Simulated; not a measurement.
Job for the program: R-r2SCAN/def2-TZVPPD on CH3Cl (SMILES CCl) with ghost functions, monomers drawn apart or pushed together. Files ending in .json are basis or fitting sets from the Basis Set Exchange.

Input:
```yaml
crystal:
  periodic: [false, false, false]
  atoms:
    - {symbol: C, position_ang: [-0.38365463, -0.65141287, 3.87325578]}
    - {symbol: Cl, position_ang: [-0.33455240, 1.14576336, 3.84330404]}
    - {symbol: H, position_ang: [0.37674443, -0.99684560, 4.56660955]}
    - {symbol: H, position_ang: [-1.37234896, -0.95492033, 4.20293933]}
    - {symbol: H, position_ang: [-0.18350150, -1.01207935, 2.86882100]}
basis:
  gaussian:
    orbitals: def2-TZVPPD.json
    ghost_atoms:
      - {symbol: C, position_ang: [0.41051972, 0.07596698, 0.03502410]}
      - {symbol: C, position_ang: [0.55043701, -0.81996688, -0.74703761]}
      - {symbol: H, position_ang: [0.28303593, 0.85982101, 0.74464672]}
      - {symbol: H, position_ang: [0.67620536, -1.60768192, -1.44911977]}
hamiltonian:
  xc: {name: r2SCAN}
scf: {lower_state_search: off}
```

The log:

```
WARN dft: RAYON_NUM_THREADS=1 ignored (pool sized by the plan → 1); use --threads N
Functional definition: r2SCAN
these checks for a lower state are left out or cut short: stability, starts, cluster_reference, orbital_swaps, neighbouring_geometries, increment
integrals: 0.14 GiB planned
1091 factors; their error is unknown
mean field: 1.08 GiB planned
mean field evaluation 1: about -13603.3293 eV, gradient 4.5e1 eV
mean field evaluation 2: about -13598.4129 eV, gradient 6.0e1 eV
mean field evaluation 4: about -13607.9064 eV, gradient 1.8e0 eV
mean field evaluation 8: about -13607.9154 eV, gradient 5.1e-2 eV
mean field evaluation 16: about -13607.8931 eV, gradient 1.0e-5 eV
mean field -13607.89313803 eV, -500.0808490615 hartree, gradient 3.6e-6 eV, S^2 0.000000; 0 other end points of the search recorded, 0 dependent functions left out
reference -13607.89315607 eV, -500.0808497241 hartree; 13, 13 occupied and 234, 234 virtual orbitals, 1091 factors
Total energy: -13607.89315607 eV, -500.0808497241 hartree
Checks for a lower state left out: stability, starts, cluster_reference, orbital_swaps, neighbouring_geometries, increment
```

The run converged.

Cost: about 4 core-seconds (a rough figure).
